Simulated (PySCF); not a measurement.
# S2F2 (SMILES FSSF): levels of theory compared

Wanted: a comparison of 5 runs (HF/3-21G, B3LYP/6-31G*, B3LYP/6-311+G**, BHLYP/6-311+G**, M06-2X/6-311+G**) of S2F2. Input form: a Python script.

Program for the calculation: PySCF 2.14.0.

1 further run of the same task is left out (set aside as unsound or not needed).

## 1. The molecule

S2F2 has 4 atoms, charge 0, and is taken as a singlet. As SMILES, `FSSF`. The S3–F4 distance was set to 2.937 Å, away from the relaxed value. At this shape a bond of the SMILES string is far longer than usual.

Bond lengths: F1–S2 1.631 Å, S2–S3 1.890 Å. Angles: F1–S2–S3 108.6°.

## 2. A single-point energy at HF/3-21G (run 1)

input.py

```python
from pyscf import gto

system = gto.M(
    atom='''
F     -3.614831    -0.360533    -3.628856
S     -1.127800     1.461314    -3.649227
S      1.730713    -0.505022    -2.803292
F      2.279784    -0.543901     2.718711
''',
    basis='3-21g',
    verbose=3,
    charge=0,
    unit='bohr',
    max_memory=1860,
)

mf = system.RHF()
mf.conv_tol = 1e-10
mf.kernel()
if not mf.converged:
    mf = mf.newton().run(mf.mo_coeff, mf.mo_occ)

e_final = mf.e_tot
print('E = %.10f Eh' % e_final)
```

Command:

```sh
OMP_NUM_THREADS=1 python input.py
```

Output:

```text
converged SCF energy = -988.617909335722
E = -988.6179093357 Eh
```

Run time: 0.82 s. Hardware: 1 thread of Arm Neoverse V1, shared host; peak memory 0.12 GiB.

## 3. A single-point energy at B3LYP/6-31G(d) (spherical functions) (run 2)

input.py

```python
from pyscf import gto, dft

mol = gto.M(
    atom='''
F     -3.614831    -0.360533    -3.628856
S     -1.127800     1.461314    -3.649227
S      1.730713    -0.505022    -2.803292
F      2.279784    -0.543901     2.718711
''',
    spin=0,
    unit='bohr',
    max_memory=1860,
    basis='6-31g*',
    verbose=4,
)

mf = dft.RKS(mol, xc='b3lyp')
mf.grids.level = 5
mf.conv_tol = 1e-10
mf.kernel()
if not mf.converged:
    mf = mf.newton().run(mf.mo_coeff, mf.mo_occ)

e_final = mf.e_tot
print('E(%s) = %.9f' % ('B3LYP', e_final))
```

Command:

```sh
OMP_NUM_THREADS=1 python input.py
```

Output:

```text
PySCF version 2.14.0

[INPUT] num. atoms = 4
[INPUT] num. electrons = 50
[INPUT] charge = 0
[INPUT] spin (= nelec alpha-beta = 2S) = 0
[INPUT] symmetry False subgroup None
[INPUT] Mole.unit = bohr
[INPUT] Symbol           X                Y                Z      unit          X                Y                Z       unit  Magmom
[INPUT]  1 F     -1.912886186527  -0.190785847385  -1.920307896910 AA   -3.614831000000  -0.360533000000  -3.628856000000 Bohr   0.0
[INPUT]  2 S     -0.596806058476   0.773294066798  -1.931087765874 AA   -1.127800000000   1.461314000000  -3.649227000000 Bohr   0.0
[INPUT]  3 S      0.915853878243  -0.267246133413  -1.483438241954 AA    1.730713000000  -0.505022000000  -2.803292000000 Bohr   0.0
[INPUT]  4 F      1.206409738620  -0.287820014197   1.438679904278 AA    2.279784000000  -0.543901000000   2.718711000000 Bohr   0.0

nuclear repulsion = 199.515334784173
number of shells = 28
number of NR pGTOs = 156
number of NR cGTOs = 64
basis = 6-31g*
ecp = {}

[... 77 lines left out ...]
converged SCF energy = -995.879371253095
E(B3LYP) = -995.879371253
```

Wall time 17 s (1 thread of Arm Neoverse V1, shared host); peak memory 0.34 GiB.

## 4. A single-point energy at B3LYP/6-311+G(d,p) (run 3)

calc.py

```python
from pyscf import gto, dft

system = gto.M(
    atom='''
F     -3.614831    -0.360533    -3.628856
S     -1.127800     1.461314    -3.649227
S      1.730713    -0.505022    -2.803292
F      2.279784    -0.543901     2.718711
''',
    max_memory=1860,
    basis='6-311+g**',
    unit='bohr',
    verbose=3,
)

mf = dft.RKS(system)
mf.xc = 'b3lyp'
mf.conv_tol = 1e-10
mf.grids.level = 5
mf.kernel()
if not mf.converged:
    mf = mf.newton().run(mf.mo_coeff, mf.mo_occ)

energy = mf.e_tot
print('E(%s) = %.9f' % ('B3LYP', energy))
```

Command:

```sh
OMP_NUM_THREADS=1 python calc.py
```

Output:

```text
converged SCF energy = -996.038559676942
E(B3LYP) = -996.038559677
```

Wall time 24 s (1 thread of Arm Neoverse V1, shared host); peak memory 0.54 GiB.

Run 4 isn't shown in full; the table further down has it.

## 5. The energy at M06-2X/6-311+G(d,p) (run 5)

job.py

```python
from pyscf import gto, dft

mol = gto.Mole()
mol.atom = '''
F   -1.912886  -0.190786  -1.920308
S   -0.596806   0.773294  -1.931088
S    0.915854  -0.267246  -1.483438
F    1.206410  -0.287820   1.438680
'''
mol.max_memory = 1860
mol.charge = 0
mol.basis = '6-311+g**'
mol.verbose = 3
mol.spin = 0
mol.build()

myscf = dft.RKS(mol)
myscf.xc = 'm06-2x'
myscf.grids.level = 5
myscf.conv_tol = 1e-10
myscf.kernel()
if not myscf.converged:
    myscf = myscf.newton().run(myscf.mo_coeff, myscf.mo_occ)

e_final = myscf.e_tot
print('E = %.10f Eh' % e_final)
```

Command:

```sh
OMP_NUM_THREADS=1 python job.py
```

Output:

```text
converged SCF energy = -995.864215352711
E = -995.8642153527 Eh
```

Wall time 56 s (1 thread of Arm Neoverse V1, shared host); peak memory 0.59 GiB.

## 6. Overview of the runs

```
run                               level  integration grid  energy (Eh)  dipole moment (D)  HOMO energy (eV)  LUMO energy (eV)  wall time
  1                            HF/3-21G                 –  -988.617909               5.03             -9.80             -3.32     0.82 s
  2  B3LYP/6-31G* (spherical functions)                 5  -995.879371               5.55             -7.66             -5.70       17 s
  3                     B3LYP/6-311+G**                 5  -996.038560               7.12             -8.35             -6.38       24 s
  4                     BHLYP/6-311+G**                 5  -995.879072               8.01             -9.32             -5.70       26 s
  5                    M06-2X/6-311+G**                 5  -995.864215               7.85             -9.34             -5.65       56 s
```

## 7. What came out

| quantity | value |
| --- | --- |
| run 5: total energy | -995.86422 Eh |
| run 5: dipole moment | 7.85 D |
| run 5: HOMO energy | -9.34 eV |
| run 5: LUMO energy | -5.65 eV |
| run 5: HOMO–LUMO gap | 3.69 eV |

In words: The dipole moment (its size) runs from 5.03 D (HF/3-21G) to 8.01 D (BHLYP/6-311+G**). The two ends differ in method and basis. The HOMO–LUMO gap runs from 1.96 eV (B3LYP/6-31G*) to 6.48 eV (HF/3-21G). Totals of different functionals can't be ranked against each other. In runs 1, 2, 3, 4, 5 a closed-shell determinant meets a far-stretched bond, which it describes badly. All runs together took 2.1 min, the longest 56 s.
